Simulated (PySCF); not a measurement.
2-chlorothiazole, C3H2ClNS.
SMILES with atom numbers: `[Cl:1][c:2]1[n:3][cH:4][cH:5][s:6]1` (hydrogens: H7 on C4; H8 on C5)

All values: B3LYP/def2-SVPD (PySCF, non-relativistic), on one gas-phase PBE0-D3(BJ)/def2-SVP geometry that isn't relaxed in the solvent. The solvent is an IEF-PCM continuum (Bondi radii, 1.10 Å for H, scaled by 1.2), and excitations are vertical TDDFT with non-equilibrium linear response and a frozen core. Specific hydrogen bonds and non-electrostatic terms are outside this model.

Gas-phase singlets (H = HOMO, L = LUMO):

| state | E (eV) | λ (nm) | f | leading configurations |
| --- | --- | --- | --- | --- |
| S1 | 5.265 | 235 | 0.129 | H→L 94% |
| S2 | 5.502 | 225 | 0.000 | H-1→L 94% |
| S3 | 5.562 | 223 | 0.000 | H→L+1 93% |
| S4 | 6.217 | 199 | 0.029 | H-2→L 72%, H→L+3 20% |
| S5 | 6.246 | 198 | 0.000 | H→L+2 96% |

Problem. What are the lowest 5 singlets in dichloromethane (ε = 8.93)?

Solution. 
| state | E (eV) | λ (nm) | f | leading configurations | change by rank (eV) |
| --- | --- | --- | --- | --- | --- |
| S1 | 5.178 | 239 | 0.175 | H→L 95% | -0.087 |
| S2 | 5.628 | 220 | 0.000 | H→L+1 83%, H-2→L 15% | +0.126 |
| S3 | 5.667 | 219 | 0.000 | H-2→L 84%, H→L+1 14% | +0.105 |
| S4 | 6.229 | 199 | 0.000 | H→L+2 94% | +0.012 |
| S5 | 6.231 | 199 | 0.044 | H-1→L 75%, H→L+3 18% | -0.015 |

Problem. What are the lowest 5 singlets in water (ε = 78.36)?

Solution. 
| state | E (eV) | λ (nm) | f | leading configurations | change by rank (eV) |
| --- | --- | --- | --- | --- | --- |
| S1 | 5.184 | 239 | 0.167 | H→L 95% | -0.081 |
| S2 | 5.649 | 219 | 0.000 | H→L+1 90% | +0.147 |
| S3 | 5.702 | 217 | 0.000 | H-2→L 91% | +0.140 |
| S4 | 6.228 | 199 | 0.000 | H→L+2 94% | +0.011 |
| S5 | 6.246 | 199 | 0.040 | H-1→L 75%, H→L+3 19% | 0.000 |

Problem. The ground-state energy changes by -0.170 eV from gas to water. By how much does the total energy of gas-phase S1 change?

Solution. E(S1) = E(S0) + excitation energy, so it changes by -0.170 − 0.081 = -0.251 eV: it is lowered more than the ground state, which is what a red shift means. This is the vertical state, with the slow part of the continuum still set for S0.

Problem. How do the frontier levels move from gas to water?

Solution. 
```json
{"orbital": "LUMO+2", "gas (eV)": "0.14", "solvent (eV)": "0.21", "change (eV)": "+0.07", "Löwdin shares, gas": "Cl1 45 %, S6 21 %, C2 14 %, C5 7 %", "Löwdin shares, solvent": "Cl1 45 %, S6 27 %, C2 13 %, C5 7 %"}
{"orbital": "LUMO+1", "gas (eV)": "-0.43", "solvent (eV)": "-0.24", "change (eV)": "+0.19", "Löwdin shares, gas": "S6 57 %, C2 14 %, Cl1 13 %, C5 8 %", "Löwdin shares, solvent": "S6 51 %, Cl1 20 %, C2 16 %, C5 7 %"}
{"orbital": "LUMO", "gas (eV)": "-1.44", "solvent (eV)": "-1.37", "change (eV)": "+0.07", "Löwdin shares, gas": "S6 24 %, C2 24 %, C5 18 %, N3 14 %", "Löwdin shares, solvent": "C2 24 %, S6 24 %, C5 17 %, N3 16 %"}
{"orbital": "HOMO", "gas (eV)": "-7.12", "solvent (eV)": "-7.03", "change (eV)": "+0.09", "Löwdin shares, gas": "C5 24 %, C4 21 %, Cl1 18 %, C2 16 %", "Löwdin shares, solvent": "C5 24 %, C4 22 %, Cl1 16 %, C2 16 %"}
{"orbital": "HOMO-1", "gas (eV)": "-8.30", "solvent (eV)": "-8.39", "change (eV)": "-0.09", "Löwdin shares, gas": "N3 63 %, S6 12 %, C2 8 %, C4 8 %", "Löwdin shares, solvent": "S6 44 %, N3 25 %, C5 12 %, C2 10 %"}
{"orbital": "HOMO-2", "gas (eV)": "-8.44", "solvent (eV)": "-8.43", "change (eV)": "+0.01", "Löwdin shares, gas": "S6 43 %, N3 25 %, C5 11 %, C2 10 %", "Löwdin shares, solvent": "N3 62 %, S6 13 %, C2 8 %, C4 8 %"}
{"orbital": "HOMO-3", "gas (eV)": "-9.26", "solvent (eV)": "-9.34", "change (eV)": "-0.08", "Löwdin shares, gas": "Cl1 81 %, C2 8 %, S6 4 %", "Löwdin shares, solvent": "Cl1 79 %, C2 8 %, S6 4 %"}
```

The HOMO–LUMO gap goes from 5.68 to 5.66 eV. Rows go by rank; for HOMO-2 and HOMO-1 the atom shares or the degeneracy differ between the runs, so the row needn't follow one orbital.

Run times: 3 timed runs behind this (TDDFT B3LYP/def2-SVPD; inputs of 8 atoms) took 14 to 17 s of wall time each, on one thread (processor not recorded).
